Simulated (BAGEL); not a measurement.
# C2H2S (ethenethione): B3LYP/6-31G(d) (density fitting with cc-pvqz-jkfit, spherical functions)

What is the energy change on altering one bond length of C2H2S (ethenethione) at B3LYP/6-31G* (density fitting with cc-pvqz-jkfit, spherical functions)? 

Program for the calculation: BAGEL 1.2.2.

1 further run of the same task is left out (set aside as unsound or not needed). Runs told in other sessions of the task aren't counted.

**1. The molecule**

C2H2S has 5 atoms, charge 0, and is taken as a singlet. SMILES: `C=C=S`. Geometry: relaxed at PBE0-D4/def2-TZVP.

Bond lengths: C1–C2 1.303 Å, C2–S3 1.551 Å, C1–H4 1.084 Å, C1–H5 1.084 Å. Angles: C1–C2–S3 180.0°, C2–C1–H4 120.5°, C2–C1–H5 120.5°, H4–C1–H5 118.9°.

**2. The energy at B3LYP/6-31G(d) (density fitting with cc-pvqz-jkfit, spherical functions)**

File calc.json:

```json
{ "bagel" : [

{
  "title" : "molecule",
  "basis" : "6-31gs.json",
  "df_basis" : "cc-pvqz-jkfit",
  "angstrom" : "true",
  "geometry" : [
    { "atom" : "C", "xyz" : [    0.548210,   -0.249340,    0.104130 ] },
    { "atom" : "C", "xyz" : [   -0.620590,    0.282310,   -0.117960 ] },
    { "atom" : "S", "xyz" : [   -2.011740,    0.915010,   -0.382210 ] },
    { "atom" : "H", "xyz" : [    1.399960,    0.016540,   -0.510810 ] },
    { "atom" : "H", "xyz" : [    0.684170,   -0.964520,    0.906870 ] }
  ]
},
{
  "title" : "ks",
  "xc_func" : "b3lyp"
},
{
  "title" : "print",
  "file" : "orbitals.molden",
  "orbitals" : "true"
}

]}
```

The basis set 6-31G* is read from a file made from the Basis Set Exchange's data (not shown).

On the command line:

```bash
BAGEL_NUM_THREADS=1 BAGEL calc.json > calc.out
```

The log of the run:

```text
* using 1 threads per process

  ===============================================================
  ===============================================================

  *** Geometry ***

  { "atom" : "C", "xyz" : [      1.035967,     -0.471184,      0.196777 ] },
  { "atom" : "C", "xyz" : [     -1.172745,      0.533489,     -0.222912 ] },
  { "atom" : "S", "xyz" : [     -3.801638,      1.729118,     -0.722272 ] },
  { "atom" : "H", "xyz" : [      2.645541,      0.031256,     -0.965291 ] },
  { "atom" : "H", "xyz" : [      1.292894,     -1.822679,      1.713736 ] },

  Number of auxiliary basis functions:      462

  Since a DF basis is specified, we compute 2- and 3-index integrals:
    o Being stored without compression. Storage requirement is 0.009 GB

  Number of basis functions:       50
  Number of electrons      :       30

    * METHOD: MOLECULE                             0.17

  *** Kohn-Sham DFT ***

    * Removing 7273 points whose weight is below 1.00e-10
    * Grid points: 67257

  === Nuclear Repulsion ===
    79.1734326691

       - DIIS with orbital gradients will be used.

  === KS iteration (b3lyp / 6-31gs.json) ===
      0       -455.37660073          0.16795512           0.14
      1       -443.72312150          0.19761331           0.11
      2       -446.59750288          0.20900468           0.10
      3       -468.81663754          0.14284320           0.10
      4       -474.93278963          0.05128503           0.10
      5       -473.14115792          0.09056573           0.10
      6       -474.85483728          0.04928048           0.10
      7       -475.43513910          0.01976861           0.10
      8       -475.54300401          0.00525968           0.10
      9       -475.54785213          0.00177891           0.10
     10       -475.54878449          0.00059873           0.10
     11       -475.54886251          0.00004952           0.10
     12       -475.54886336          0.00001690           0.10
     13       -475.54886341          0.00000500           0.10
     14       -475.54886342          0.00000042           0.10
     15       -475.54886342          0.00000009           0.10
     16       -475.54886342          0.00000002           0.10
     17       -475.54886342          0.00000000           0.10
    * SCF iteration converged.

    * Permanent dipole moment:
           (   -0.461099,     0.209717,    -0.087627) a.u.

    * METHOD: KS                                   2.03

    * METHOD: PRINT                                0.01

  ===============================================================
```

It took 2.4 s on 1 thread of Arm Neoverse V1, shared host; peak memory 0.19 GiB.

**3. The distorted shape at the same level**

File job.json:

```json
{ "bagel": [

{
  "title": "molecule",
  "basis": "6-31gs.json",
  "df_basis": "cc-pvqz-jkfit",
  "angstrom": "true",
  "geometry": [
    { "atom": "C", "xyz": [       0.480232,       0.108238,      -0.297227 ] },
    { "atom": "C", "xyz": [      -0.688568,       0.639888,      -0.519317 ] },
    { "atom": "S", "xyz": [      -2.079718,       1.272588,      -0.783567 ] },
    { "atom": "H", "xyz": [       1.331982,       0.374118,      -0.912167 ] },
    { "atom": "H", "xyz": [       0.684170,      -0.964520,       0.906870 ] }
  ]
},

{
  "title": "ks",
  "xc_func": "b3lyp"
},

{
  "title": "print",
  "file": "orbitals.molden",
  "orbitals": "true"
}

]}
```

The basis set 6-31G* is read from a file made from the Basis Set Exchange's data (not shown).

On the command line:

```bash
BAGEL_NUM_THREADS=1 BAGEL job.json > job.out
```

The log of the run:

```text
* using 1 threads per process

  ===============================================================
  ===============================================================

  *** Geometry ***

  { "atom" : "C", "xyz" : [      0.907507,      0.204540,     -0.561678 ] },
  { "atom" : "C", "xyz" : [     -1.301205,      1.209213,     -0.981367 ] },
  { "atom" : "S", "xyz" : [     -3.930097,      2.404843,     -1.480727 ] },
  { "atom" : "H", "xyz" : [      2.517081,      0.706981,     -1.723746 ] },
  { "atom" : "H", "xyz" : [      1.292894,     -1.822679,      1.713736 ] },

  Number of auxiliary basis functions:      462

  Since a DF basis is specified, we compute 2- and 3-index integrals:
    o Being stored without compression. Storage requirement is 0.009 GB

  Number of basis functions:       50
  Number of electrons      :       30

    * METHOD: MOLECULE                             0.17

  *** Kohn-Sham DFT ***

    * Removing 6774 points whose weight is below 1.00e-10
    * Grid points: 67756

  === Nuclear Repulsion ===
    77.6068670003

       - DIIS with orbital gradients will be used.

  === KS iteration (b3lyp / 6-31gs.json) ===
      0       -455.80290123          0.16480908           0.14
      1       -444.94609628          0.19249787           0.11
      2       -447.49674808          0.20810129           0.10
      3       -467.44926026          0.15225095           0.10
      4       -475.01115025          0.04068452           0.10
      5       -473.75932234          0.08078485           0.10
      6       -475.38375576          0.01750365           0.10
      7       -475.46776848          0.00390959           0.10
      8       -475.47099068          0.00130533           0.10
      9       -475.47150256          0.00040513           0.10
     10       -475.47153519          0.00007544           0.10
     11       -475.47153636          0.00001295           0.10
     12       -475.47153640          0.00000256           0.10
     13       -475.47153640          0.00000084           0.10
     14       -475.47153640          0.00000044           0.10
     15       -475.47153640          0.00000006           0.10
     16       -475.47153640          0.00000004           0.10
     17       -475.47153640          0.00000002           0.10
     18       -475.47153640          0.00000000           0.10
    * SCF iteration converged.

    * Permanent dipole moment:
           (   -0.441752,     0.189519,    -0.070402) a.u.

    * METHOD: KS                                   2.11

    * METHOD: PRINT                                0.01

  ===============================================================
```

It took 2.4 s on 1 thread of Arm Neoverse V1, shared host; peak memory 0.19 GiB.

**4. Results**

At B3LYP/6-31G* (density fitting with cc-pvqz-jkfit, spherical functions):

| quantity | value |
| --- | --- |
| first shape: total energy | -475.54886 Eh |
| first shape: dipole moment | 1.31 D |
| first shape: HOMO energy | -6.18 eV |
| first shape: LUMO energy | -2.11 eV |
| first shape: HOMO–LUMO gap | 4.07 eV |
| distorted shape: total energy | -475.47154 Eh |
| distorted shape: dipole moment | 1.23 D |
| distorted shape: HOMO energy | -6.21 eV |
| distorted shape: LUMO energy | -2.85 eV |
| distorted shape: HOMO–LUMO gap | 3.35 eV |
| energy change with the C1–H5 bond stretched from 1.084 to 1.625 Å | 2.104 eV |

One bond (distorted shape) is far stretched, which a spin-restricted single reference describes badly; a broken-symmetry solution may lie lower. With the C1–H5 bond stretched from 1.084 to 1.625 Å the energy rises by 2.10 eV (203 kJ/mol). The first shape isn't relaxed at this level, so the change isn't measured from a minimum. A restricted reference can't describe the breaking bond well at this length.
